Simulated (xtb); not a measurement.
A geometry relaxed with GFN2-xTB in xtb 6.7.1, charge 0, multiplicity 1:

```xyz
8

C     -1.0223    -0.1108     0.0740
O      0.2526    -0.7467     0.0208
C      1.2990     0.0526    -0.0892
O      1.2795     1.2457    -0.1483
H     -1.7573    -0.9060     0.1631
H     -1.1916     0.4698    -0.8346
H     -1.0734     0.5587     0.9346
H      2.2135    -0.5634    -0.1204
```

Problem. Write the SMILES and the bond lengths and angles.

Solution. `COC=O`
Bonded distances (Å): C1–O2 1.426, C1–H5 1.087, C1–H6 1.092, C1–H7 1.092, O2–C3 1.321, C3–O4 1.195, C3–H8 1.103. Bond angles (°): O2–C1–H5 106.4, O2–C1–H6 110.2, O2–C1–H7 110.2, H5–C1–H6 110.6, H5–C1–H7 110.6, H6–C1–H7 108.8, C1–O2–C3 116.2, O2–C3–O4 126.5, O2–C3–H8 108.7, O4–C3–H8 124.7.
